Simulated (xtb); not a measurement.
C3H7, charge +1, singlet, at a GFN2-xTB geometry of the parent state (a state made from the parent by changing its charge); GFN2-xTB (xtb).

The xtb input:
```
$ xtb mol.xyz --gfn 2 --chrg 1 --uhf 0 --json

# file mol.xyz
10

C      0.00186015     0.10449024     0.56640373
C     -0.00172720     1.41771511    -0.19203030
C      0.00006446    -1.22825686    -0.25191409
H     -0.88084995     0.06118922     1.22991746
H      0.88915671     0.06252487     1.22385812
H      0.00293214    -2.12288703     0.38856881
H      0.88547984     1.38891864    -0.89834554
H     -0.89370483     1.38757606    -0.89225478
H     -0.88482823    -1.27117245    -0.89022816
H      0.88062988    -1.26984023    -0.89627193
```

Output, abridged:

```
   ID    Z sym.   atoms
    1    6 C      1-3
    2    1 H      4-10

           -------------------------------------------------
          |                Calculation Setup                |
           -------------------------------------------------

           -------------------------------------------------
          |                 G F N 2 - x T B                 |
           -------------------------------------------------

          ...................................................
          :                      SETUP                      :
          :.................................................:
          :  # basis functions                  19          :
          :  # atomic orbitals                  19          :
          :  # shells                           13          :
          :  # electrons                        18          :
          :  max. iterations                   250          :
          :  Hamiltonian                  GFN2-xTB          :
          :  restarted?                      false          :
          :  GBSA solvation                  false          :
          :  PC potential                    false          :
          :  electronic temp.          300.0000000     K    :
          :  accuracy                    1.0000000          :
          :  -> integral cutoff          0.2500000E+02      :
          :  -> integral neglect         0.1000000E-07      :
          :  -> SCF convergence          0.1000000E-05 Eh   :
          :  -> wf. convergence          0.1000000E-03 e    :
          :  Broyden damping             0.4000000          :
          :  net charge                          1          :
          :  unpaired electrons                  0          :
          ...................................................

 iter      E             dE          RMSdq      gap      omega  full diag
   1     -9.4381810 -0.943818E+01  0.542E+00    1.98       0.0  T
   2     -9.1296677  0.308513E+00  0.463E+00    0.01       1.0  T
   3     -9.3893805 -0.259713E+00  0.427E+00    2.20       1.0  T
   4     -9.4598662 -0.704857E-01  0.259E+00    1.65       1.0  T
   5     -9.4990606 -0.391944E-01  0.146E+00    1.15       1.0  T
   6     -9.4988018  0.258761E-03  0.148E+00    1.16       1.0  T
   7     -9.5143064 -0.155046E-01  0.351E-01    0.66       1.0  T
   8     -9.5133959  0.910474E-03  0.360E-01    0.74       1.0  T
   9     -9.5143345 -0.938571E-03  0.962E-02    0.61       1.0  T
  10     -9.5143020  0.324538E-04  0.757E-02    0.60       1.0  T
  11     -9.5143484 -0.463298E-04  0.515E-03    0.62       6.1  T
  12     -9.5143485 -0.150431E-06  0.229E-03    0.62      13.8  T
  13     -9.5143485 -0.116250E-08  0.427E-04    0.62      74.1  T
  14     -9.5143485  0.809134E-09  0.287E-04    0.62     110.1  T

   *** convergence criteria satisfied after 14 iterations ***

         :::::::::::::::::::::::::::::::::::::::::::::::::::::
         ::                     SUMMARY                     ::
         :::::::::::::::::::::::::::::::::::::::::::::::::::::
         :: total energy              -9.386088466945 Eh    ::
         :: gradient norm              0.159661639490 Eh/a0 ::
         :: HOMO-LUMO gap              0.618042046772 eV    ::
         ::.................................................::
         :: SCC energy                -9.514347398593 Eh    ::
         :: -> isotropic ES            0.110395396568 Eh    ::
         :: -> anisotropic ES         -0.015171840448 Eh    ::
         :: -> anisotropic XC          0.011979873860 Eh    ::
         :: -> dispersion             -0.002632435095 Eh    ::
         :: repulsion energy           0.128258931648 Eh    ::
         :: add. restraining           0.000000000000 Eh    ::
         :: total charge               1.000000000002 e     ::
         :::::::::::::::::::::::::::::::::::::::::::::::::::::

           -------------------------------------------------
          |                Property Printout                |
           -------------------------------------------------

    * Orbital Energies and Occupations

         #    Occupation            Energy/Eh            Energy/eV
      -------------------------------------------------------------
         1        2.0000           -0.8787470             -23.9119
         2        2.0000           -0.8296591             -22.5762
         3        2.0000           -0.7969927             -21.6873
         4        2.0000           -0.7599572             -20.6795
         5        2.0000           -0.7324983             -19.9323
         6        2.0000           -0.7216129             -19.6361
         7        2.0000           -0.7019001             -19.0997
         8        2.0000           -0.6697519             -18.2249
         9        2.0000           -0.6549455             -17.8220 (HOMO)
        10        0.0000           -0.6322329             -17.2039 (LUMO)
        11                         -0.1887956              -5.1374
        12                         -0.1448724              -3.9422
        13                         -0.1264868              -3.4419
        14                         -0.0991327              -2.6975
        15                         -0.0660402              -1.7970
        16                         -0.0436320              -1.1873
        17                         -0.0256323              -0.6975
        18                          0.0238475               0.6489
        19                          0.0348850               0.9493
      -------------------------------------------------------------
                  HL-Gap            0.0227126 Eh            0.6180 eV
             Fermi-level           -0.6435892 Eh          -17.5130 eV

     #   Z          covCN         q      C6AA      α(0)
     1   6 C        3.791    -0.049    21.458     6.597
     2   6 C        2.809     0.074    26.327     8.406
     3   6 C        3.743    -0.092    22.340     6.743
     4   1 H        0.922     0.152     1.379     1.837
     5   1 H        0.922     0.152     1.379     1.837
     6   1 H        0.923     0.153     1.373     1.833
     7   1 H        0.916     0.189     1.156     1.682
     8   1 H        0.916     0.189     1.156     1.682
     9   1 H        0.924     0.116     1.646     2.006
    10   1 H        0.924     0.116     1.646     2.006

 Mol. C6AA /au·bohr⁶  :        514.914312
 Mol. C8AA /au·bohr⁸  :      11320.800794
 Mol. α(0) /au        :         34.627904

Wiberg/Mayer (AO) data.
largest (>0.10) Wiberg bond orders for each atom

 ---------------------------------------------------------------------------
     #   Z sym  total        # sym  WBO       # sym  WBO       # sym  WBO
 ---------------------------------------------------------------------------
     1   6 C    3.952 --     2 C    1.344     5 H    0.917     4 H    0.917
                             3 C    0.765
     2   6 C    3.577 --     1 C    1.344     8 H    0.948     7 H    0.948
                             3 C    0.224
     3   6 C    3.890 --     9 H    0.972    10 H    0.972     6 H    0.940
                             1 C    0.765     2 C    0.224
     4   1 H    0.977 --     1 C    0.917
     5   1 H    0.977 --     1 C    0.917
     6   1 H    0.977 --     3 C    0.940
     7   1 H    0.964 --     2 C    0.948
     8   1 H    0.964 --     2 C    0.948
     9   1 H    0.987 --     3 C    0.972
    10   1 H    0.987 --     3 C    0.972
 ---------------------------------------------------------------------------

Topologies differ in total number of bonds
Writing topology from bond orders to xtbtopo.mol

molecular dipole:
                 x           y           z       tot (Debye)
 q only:       -0.001       0.261      -0.251
   full:       -0.001       0.512      -0.142       1.350
molecular quadrupole (traceless):
                xx          xy          yy          xz          yz          zz
 q only:       -2.351      -0.011       3.460       0.006      -1.936      -1.109
  q+dip:       -1.957      -0.011       3.421       0.003      -2.027      -1.465
   full:       -2.698      -0.009       3.980       0.006      -1.127      -1.282

           -------------------------------------------------
          | TOTAL ENERGY               -9.386088466945 Eh   |
          | GRADIENT NORM               0.159661639490 Eh/α |
          | HOMO-LUMO GAP               0.618042046772 eV   |
           -------------------------------------------------

normal termination of xtb
```
